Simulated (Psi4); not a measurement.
# CH3 (methyl radical): UB97-3c/def2-mTZVP (density fitting, scan variable a4)

We compute the energy along one coordinate of CH3 (methyl radical). 

The calculation is run with Psi4 1.11.

### 1 Starting point

CH3 has 4 atoms, charge 0, and is taken as a doublet. SMILES: `[CH3]`. The coordinates come from a PBE0-D4/def2-TZVP relaxation.

Bond lengths: C1–H2 1.080 Å, C1–H3 1.080 Å, C1–H4 1.080 Å. Angles: H2–C1–H3 120.0°, H2–C1–H4 120.0°, H3–C1–H4 120.0°.

### 2 The energy along one coordinate at UB97-3c/def2-mTZVP (density fitting, scan variable a4)

calc.inp reads:

```
memory 1.6 GB

molecule m {
  0 2
  C
  H 1 R2
  H 1 R3 2 A3
  H 1 R4 2 A4 3 D4

  R2 = 1.080067
  R3 = 1.08008
  A3 = 119.99905
  R4 = 1.080088
  A4 = 120.00322
  D4 = 179.99526
  symmetry c1
}

set {
  reference uks
}

values = [105.0, 112.5, 120.0, 127.5, 135.0]
energies = []
for x in values:
    m.A4 = x
    energies.append(energy('b97-3c'))
    clean()

print('        A4   E / Eh          dE / kcal/mol')
for x, en in zip(values, energies):
    print(f'  {x:8.3f}   {en:14.8f}  {(en - min(energies)) * 627.509474:10.3f}')
```

Command:

```
$ psi4 -i calc.inp -o calc.out -n 1
```

calc.out:

```text
[...]
  Running in c1 symmetry.
[...]
  Nuclear repulsion =    9.675785502881752
[...]
  Multiplicity = 2
[...]
  Nalpha       = 5
  Nbeta        = 4
[...]
    Number of basis functions: 28
[...]
   @DF-UKS iter   1:   -39.62832869612857   -2.76665e-01   2.10540e-02 DIIS/ADIIS
[...]
   @DF-UKS iter   8:   -39.80800244691459   -3.05798e-09   5.54118e-07 DIIS
[...]
   @S^2 Observed:                7.554804274E-01
[...]
    Orbital Energies [Eh]
    ---------------------
    Alpha Occupied:
       1A     -9.899763     2A     -0.627565     3A     -0.402252
       4A     -0.355198     5A     -0.191753
    Alpha Virtual:
       6A      0.048469     7A      0.105941     8A      0.115145
       9A      0.192924    10A      0.213386    11A      0.229531
      12A      0.247692    13A      0.400232    14A      0.435516
      15A      0.481272    16A      1.284598    17A      1.332284
      18A      1.385273    19A      1.440499    20A      1.554143
      21A      1.572872    22A      1.735635    23A      1.750007
      24A      1.763716    25A      2.287364    26A      2.438080
[...]
  @DF-UKS Final Energy:   -39.80800244691459
   => Energetics <=
    Nuclear Repulsion Energy =              9.6757841866686185
    One-Electron Energy =                 -71.6562798083422763
    Two-Electron Energy =                  28.6357343727806537
    DFT Exchange-Correlation Energy =      -6.4540100210899016
    Empirical Dispersion Energy =          -0.0092311769316923
    VV10 Nonlocal Energy =                  0.0000000000000000
    Total Energy =                        -39.8080024469145926
[...]
 Multipole Moments:
 ------------------------------------------------------------------------------------
     Multipole            Electronic (a.u.)      Nuclear  (a.u.)        Total (a.u.)
 ------------------------------------------------------------------------------------
 L = 1.  Multiply by 2.5417464519 to convert [e a0] to [Debye]
 Dipole X            :         -0.0000259            0.0000473            0.0000214
 Dipole Y            :         -0.1057196            0.1285308            0.0228111
 Dipole Z            :          0.1442640           -0.1675037           -0.0232397
 Magnitude           :                                                    0.0325643
[...]
```

On the terminal:

```text
A4   E / Eh          dE / kcal/mol
   105.000     -39.80800143       3.999
   112.500     -39.81278313       0.998
   120.000     -39.81437426       0.000
   127.500     -39.81278364       0.998
   135.000     -39.80800245       3.998
```

Wall time 15 s (1 thread of Intel Xeon Platinum 8259CL at 2.50GHz (Skylake/Cascade Lake), shared host); peak memory 0.33 GiB.

The scan, from its lowest point:

```tsv
H4–C1–H2 (°)	energy (kJ/mol)
105.000	16.7
112.500	4.2
120.000	0.0
127.500	4.2
135.000	16.7
```
